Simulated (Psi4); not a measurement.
# SiPH3F− (SMILES F[SiH-]P): DSD-PBEP86/def2-SVPD (density fitting for correlation)

What is the energy change on altering one bond length of SiPH3F− at DSD-PBEP86/def2-SVPD (density fitting for correlation)? 

The results are computed with Psi4 1.11.

## (1) The structure to begin with

The species is SiPH3F− (6 atoms), meant as a singlet with charge -1. SMILES: `F[SiH-]P`. The coordinates come from a GFN2-xTB relaxation. This is one conformer, not always the lowest.

Bond lengths: F1–Si2 1.693 Å, Si2–P3 2.254 Å, Si2–H4 1.511 Å, P3–H5 1.375 Å, P3–H6 1.378 Å. Angles: F1–Si2–P3 103.0°, F1–Si2–H4 93.4°, P3–Si2–H4 95.0°, Si2–P3–H5 89.3°, Si2–P3–H6 94.1°, H5–P3–H6 91.4°.

## (2) The energy at DSD-PBEP86/def2-SVPD (density fitting for correlation)

File fh3psi.dat:

```
memory 1600 mb

molecule geom {
  -1 1
  F     -1.456900    -1.503930     0.661640
  Si    -0.794380    -0.477720    -0.510070
  P      0.796600     0.637220     0.633420
  H      0.142930    -1.538260    -1.038220
  H      1.290210     1.120130    -0.555580
  H      0.021550     1.762560     0.808810
  symmetry c1
  no_reorient
  no_com
}

set {
  basis                def2-SVPD
  puream               true
  e_convergence        1e-09
  d_convergence        1e-08
  scf_type             pk
  dft_radial_points    99
  dft_spherical_points 590
  num_frozen_docc      11
}

E, wfn = energy("dsd-pbep86", return_wfn=True)
print_variables()
```

Run with:

```
$ psi4 fh3psi.dat fh3psi.out -n 1
```

fh3psi.out:

```text
[...]
  Running in c1 symmetry.
[...]
  Nuclear repulsion =  141.611045252067555
[...]
  Multiplicity = 1
[...]
  Nalpha       = 21
  Nbeta        = 21
[...]
    Number of basis functions: 95
[...]
   @RKS iter   1:  -731.20226091514735   -5.70809e-01   4.27071e-03 ADIIS/DIIS
[...]
   @RKS iter  11:  -731.29411925767909   -1.86446e-11   8.32337e-09 DIIS
[...]
    Orbital Energies [Eh]
    ---------------------
    Doubly Occupied:
       1A    -78.713429     2A    -67.630253     3A    -25.497707
       4A     -6.967169     5A     -5.630503     6A     -4.955449
       7A     -4.954100     8A     -4.952451     9A     -3.824649
      10A     -3.823083    11A     -3.820730    12A     -1.188667
      13A     -0.609882    14A     -0.451576    15A     -0.367701
      16A     -0.362783    17A     -0.319870    18A     -0.293530
      19A     -0.206462    20A     -0.168268    21A     -0.047550
[...]
  @RKS Final Energy:  -731.29411925767909
   => Energetics <=
    Nuclear Repulsion Energy =            141.6110452520675551
    One-Electron Energy =               -1304.9509611657615551
    Two-Electron Energy =                 447.9337102648013911
    DFT Exchange-Correlation Energy =     -15.8879136087863913
    Empirical Dispersion Energy =           0.0000000000000000
    VV10 Nonlocal Energy =                  0.0000000000000000
    Total Energy =                       -731.2941192576790854
[...]
 Multipole Moments:
 ------------------------------------------------------------------------------------
     Multipole            Electronic (a.u.)      Nuclear  (a.u.)        Total (a.u.)
 ------------------------------------------------------------------------------------
 L = 1.  Multiply by 2.5417464519 to convert [e a0] to [Debye]
 Dipole X            :         21.5435948          -20.4652237            1.0783710
 Dipole Y            :         18.4502988          -17.6136081            0.8366907
 Dipole Z            :        -14.1343669           14.2298078            0.0954409
 Magnitude           :                                                    1.3682267
[...]
```

Wall time 29 s (1 thread of AMD EPYC 7R43 (Zen 3), shared host); peak memory 0.78 GiB.

## (3) The distorted shape at the same level

File fh3psi.in:

```
memory 1600 mb

molecule molecule1 {
  -1 1
  F     -2.251943    -2.735411     2.067725
  Si    -0.794380    -0.477720    -0.510070
  P      0.796600     0.637220     0.633420
  H      0.142930    -1.538260    -1.038220
  H      1.290210     1.120130    -0.555580
  H      0.021550     1.762560     0.808810
  symmetry c1
}

set basis def2-SVPD
set puream true
set e_convergence 1e-09
set d_convergence 1e-08
set scf_type pk
set dft_radial_points 99
set dft_spherical_points 590
set num_frozen_docc 11

e, wfn = energy("dsd-pbep86", return_wfn=True)
print_variables()
```

Run with:

```
$ psi4 -i fh3psi.in -o fh3psi.out -n 1
```

fh3psi.out:

```text
[...]
  Running in c1 symmetry.
[...]
  Nuclear repulsion =  110.459319539826907
[...]
  Multiplicity = 1
[...]
  Nalpha       = 21
  Nbeta        = 21
[...]
    Number of basis functions: 95
[...]
   @RKS iter   1:  -731.02193966897767   -8.68742e-01   6.14058e-03 ADIIS/DIIS
[...]
   @RKS iter  13:  -731.18315680115506   -2.20552e-11   7.66550e-09 DIIS
[...]
    Orbital Energies [Eh]
    ---------------------
    Doubly Occupied:
       1A    -78.788412     2A    -67.729498     3A    -25.313372
       4A     -7.041635     5A     -5.733247     6A     -5.029538
       7A     -5.028384     8A     -5.027103     9A     -3.926477
      10A     -3.923059    11A     -3.921253    12A     -0.953554
      13A     -0.683190    14A     -0.465597    15A     -0.377166
      16A     -0.285179    17A     -0.255356    18A     -0.161821
      19A     -0.148255    20A     -0.148162    21A     -0.144119
[...]
  @RKS Final Energy:  -731.18315680115506
   => Energetics <=
    Nuclear Repulsion Energy =            110.4593195398269074
    One-Electron Energy =               -1241.8504570951863570
    Two-Electron Energy =                 416.0635216845325886
    DFT Exchange-Correlation Energy =     -15.8555409303283739
    Empirical Dispersion Energy =           0.0000000000000000
    VV10 Nonlocal Energy =                  0.0000000000000000
    Total Energy =                       -731.1831568011551781
[...]
 Multipole Moments:
 ------------------------------------------------------------------------------------
     Multipole            Electronic (a.u.)      Nuclear  (a.u.)        Total (a.u.)
 ------------------------------------------------------------------------------------
 L = 1.  Multiply by 2.5417464519 to convert [e a0] to [Debye]
 Dipole X            :         -0.3782328            3.2038484            2.8256156
 Dipole Y            :         -0.2211858            3.7745344            3.5533486
 Dipole Z            :          1.2084356           -3.8060317           -2.5975961
 Magnitude           :                                                    5.2304775
[...]
```

It took 30 s on 1 thread of AMD EPYC 7R43 (Zen 3), shared host; peak memory 0.75 GiB.

## (4) Results

At DSD-PBEP86/def2-SVPD (density fitting for correlation), 11 core orbitals frozen:

| quantity | value |
| --- | --- |
| first shape: total energy | -731.52934 Eh |
| first shape: HOMO energy (SCF part's orbitals) | -1.29 eV |
| first shape: LUMO energy (SCF part's orbitals) | 6.04 eV |
| first shape: HOMO–LUMO gap (to an unbound level, set by the basis) | 7.33 eV |
| distorted shape: total energy | -731.42367 Eh |
| distorted shape: HOMO energy (SCF part's orbitals) | -3.92 eV |
| distorted shape: LUMO energy (SCF part's orbitals) | 2.81 eV |
| distorted shape: HOMO–LUMO gap (to an unbound level, set by the basis) | 6.73 eV |
| energy change with the F1–Si2 bond stretched from 1.693 to 3.724 Å | 2.876 eV |

In words: With the F1–Si2 bond stretched from 1.693 to 3.724 Å the energy rises by 2.88 eV (66 kcal/mol). The first shape isn't relaxed at this level, so the change isn't measured from a minimum.
